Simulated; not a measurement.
System: fcc Al. Method: HSE06 (PAW).

The geometries come from r²SCAN and were not relaxed further under HSE06, which leaves forces of up to 0.16 eV/Å on the slab's atoms. An unreconstructed slab of the (100) face has 6 atoms, two equal faces of 7.972 Å² each and an energy of -3226.1025 eV. A bulk cell of 2 atoms with the same orientation and in-plane k mesh has -1075.6934 eV. Energies are extrapolated to zero smearing.

Settings: plane-wave cutoff 500 eV, 10×10×1 k mesh (along the axes of the cell as run), Fermi–Dirac smearing 0.1 eV, scalar-relativistic PAW data made under PBE.

Worked out: γ = (E_slab − N E_bulk per atom)/2A = [-3226.1025 − 6 × (-1075.6934/2)]/(2 × 7.972) = 0.0613 eV/Å². With 16.022 J/m² per eV/Å² this is 0.98 J/m², or 0.49 eV per surface cell and face.

Note: exact exchange on metals is sensitive to the k mesh and can open a false gap; the run warned that the count of filled bands differs between k points; the run warned that its SCF threshold was loose for the stress; the run warned that its exchange threshold was loose for the stress.
